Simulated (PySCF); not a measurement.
Isomers of C4H6N2 and their computed core-level spectra.

Theory: delta-SCF UKS SCAN, pcX-2 on the ionised atom, pcseg-1 elsewhere, spin-free X2C (PySCF 2.14.0). Geometries: GFN2-xTB; isolated species, one conformer each.

Line lists (1s up to Mg, 2p3/2 beyond; areas count atoms within a level, one atom standing for each set equivalent by bonding):
1. C 1s: 290.44 (area 1), 290.84 (area 1), 291.05 (area 1), 291.71 (area 1) eV; N 1s: 403.93 (area 1), 406.44 (area 1) eV
2. C 1s: 289.99 (area 1), 290.66 (area 1), 290.84 (area 1), 291.20 (area 1) eV; N 1s: 404.77 (area 1), 406.78 (area 1) eV
3. C 1s: 290.47 (area 1), 290.81 (area 1), 291.47 (area 1), 292.52 (area 1) eV; N 1s: 404.01 (area 1), 406.52 (area 1) eV

Structures:
A. `CC1=NC=CN1`
B. `Cc1cc[nH]n1`
C. `Cn1ccnc1`

Problem. Match each list to its structure.

Solution. 
- 1 = A: another candidate has the same counts of sites, so positions decide. C 1s: 290.44 aromatic CH next to a ring nitrogen, 290.84 aromatic CH next to a ring nitrogen, 291.05 benzylic-type carbon, 291.71 substituted aromatic carbon; N 1s: 403.93 pyridine-type nitrogen, 406.44 pyrrole-type nitrogen.
- 2 = B: another candidate has the same counts of sites, so positions decide. C 1s: 289.99 aromatic CH carbon, 290.66 benzylic-type carbon, 290.84 substituted aromatic carbon, 291.20 aromatic CH next to a ring nitrogen; N 1s: 404.77 pyridine-type nitrogen, 406.78 pyrrole-type nitrogen.
- 3 = C: another candidate has the same counts of sites, so positions decide. C 1s: 290.47 aromatic CH next to a ring nitrogen, 290.81 aromatic CH next to a ring nitrogen, 291.47 aromatic CH next to a ring nitrogen, 292.52 N-methyl carbon; N 1s: 404.01 pyridine-type nitrogen, 406.52 pyrrole-type nitrogen.

Timing: 3 timed runs behind this (inputs of 12 atoms) took 29 to 48 s of wall time each, on one thread (processor not recorded).
